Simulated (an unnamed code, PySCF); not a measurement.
Dimer: NH3 (SMILES N) (first 4 atoms) with NH3 (SMILES N); geometry from B3LYP-D3(BJ)/def2-TZVP.
(charge 0, multiplicity 1):
```xyz
8

N     -0.2029    -0.0362     0.2507
H      0.0198     0.1317     1.2308
H      0.6132    -0.4550    -0.1813
H     -0.3397     0.8660    -0.1911
N     -0.0804     0.0749     3.4659
H     -0.9030    -0.5153     3.4090
H      0.6192    -0.4267     4.0009
H     -0.3335     0.9020     3.9942
```

Interaction energies are E(AB) − E(A) − E(B) at the monomers' geometry in the complex; basis-set methods are counterpoise corrected.

Correlated levels freeze the cores.

The values were computed with the unnamed code with Gaussian orbitals; PySCF for the dispersion terms.

Q: One of these levels gives -15.1 kJ/mol for the interaction energy. Which?
A) PBE-D4/def2-TZVPPD
B) CCSD/aug-cc-pVDZ
C) BLYP-D4/def2-TZVPPD
D) BLYP/def2-TZVPPD

A: A, PBE-D4/def2-TZVPPD. The others give -8.5 (BLYP/def2-TZVPPD), -12.9 (BLYP-D4/def2-TZVPPD), -10.0 (CCSD/aug-cc-pVDZ)
